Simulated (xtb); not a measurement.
xtb was given this input:
```
$ xtb mol.xyz --gfn 2 --chrg 0 --uhf 0 --json

# file mol.xyz
13

C     -0.35994749     1.33972464     0.25749879
N     -0.00000000     0.00000000    -0.00000000
C      1.30503589    -0.44877053     0.29362609
C     -0.94508840    -0.89095411    -0.55112489
H      0.29490710     2.03132563    -0.28835847
H     -0.22048513     1.58398674     1.31862692
H     -1.39421123     1.53282426    -0.02045677
H      1.79431965    -0.84151593    -0.60718414
H      1.27892742    -1.28885482     0.99980125
H      1.91441449     0.35017434     0.71146941
H     -1.31613840    -0.51880136    -1.51493547
H     -0.52020326    -1.88299860    -0.69101265
H     -1.83153063    -0.96614026     0.09204992
```

Problem. What does this run give for the HOMO-LUMO gap, dipole moment, total energy, partial charges in atom order?

Solution. 
| Quantity | Value |
|---|---|
| HOMO-LUMO gap | 9.84 eV |
| dipole moment | 0.00 D |
| total energy | -27.818992 Ry |
| partial charges in atom order | C1 -0.03, N2 -0.15, C3 -0.03, C4 -0.03, H5 0.02, H6 0.02, H7 0.04, H8 0.02, H9 0.02, H10 0.04, H11 0.02, H12 0.04, H13 0.02 |

These values are for neutral trimethylamine held at the planar geometry of its cation. The relaxed neutral molecule is pyramidal at nitrogen and has a dipole moment.
